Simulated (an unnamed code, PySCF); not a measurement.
System: C$_{2}$H$_{4}$N, net charge 0, doublet state. It need not be the lowest isomer of its formula. SMILES: [N]1CC1
Coordinates optimised at B3LYP-D3(BJ)/def2-TZVP (unnamed code):
```xyz
7

C     -0.0055    -0.3400     0.7380
N      0.0239     0.9117    -0.0030
C     -0.0125    -0.3447    -0.7357
H     -0.9209    -0.5404     1.2869
H     -0.9331    -0.5486    -1.2745
H      0.9033    -0.5884     1.2783
H      0.8910    -0.5965    -1.2831
```
Charge 0, spin multiplicity 2.

Property: atomisation energy (electronic, to ground-state atoms), in eV. Correlated levels leave the core frozen unless marked. UHF or UKS for open shells. Spin-orbit coupling is left out. No relativistic terms. The coupled-cluster limit lacks core correlation, which all-electron functionals hold. CBS marks a two-point X^-3 extrapolation of the correlation energy; Hartree-Fock from the larger set. [CCSD(T)-MP2]/basis is that difference in the basis named.

```json
[
 {"level": "BLYP-D3(BJ)/def2-TZVPD", "program": "unnamed code + dftd3", "atomisation energy (eV)": "27.14"},
 {"level": "BP86/def2-TZVPD", "program": "PySCF", "atomisation energy (eV)": "28.09"},
 {"level": "TPSS-D4/def2-TZVPD", "program": "PySCF + dftd4", "atomisation energy (eV)": "…"},
 {"level": "B3LYP-D3(BJ)/def2-TZVPD", "program": "unnamed code + dftd3", "atomisation energy (eV)": "…"},
 {"level": "PBE0-D3(BJ)/def2-TZVPD", "program": "unnamed code + dftd3", "atomisation energy (eV)": "27.32"},
 {"level": "PBE0/def2-TZVP", "program": "unnamed code", "atomisation energy (eV)": "27.23"},
 {"level": "PBE0/def2-TZVPD", "program": "unnamed code", "atomisation energy (eV)": "27.24"},
 {"level": "r2SCAN0-D4/def2-TZVPD", "program": "unnamed code + dftd4", "atomisation energy (eV)": "26.63"},
 {"level": "B2PLYP-D3(BJ)/def2-TZVPD", "program": "unnamed code + dftd3", "atomisation energy (eV)": "26.66"},
 {"level": "SCS-MP2/6-31G*", "program": "unnamed code", "atomisation energy (eV)": "24.33"},
 {"level": "SCS-MP2/aug-cc-pVDZ", "program": "unnamed code", "atomisation energy (eV)": "24.96"},
 {"level": "CCSD/6-31G", "program": "unnamed code", "atomisation energy (eV)": "21.94"},
 {"level": "RI-MP2/CBS(cc-pVTZ,cc-pVQZ)+[CCSD(T)-MP2]/cc-pVTZ", "program": "unnamed code", "atomisation energy (eV)": "…"}
]
```

Some entries are withheld; supply them.


- TPSS-D4/def2-TZVPD, atomisation energy (eV): 27.47
- B3LYP-D3(BJ)/def2-TZVPD, atomisation energy (eV): 27.09
- RI-MP2/CBS(cc-pVTZ,cc-pVQZ)+[CCSD(T)-MP2]/cc-pVTZ, atomisation energy (eV): 26.75
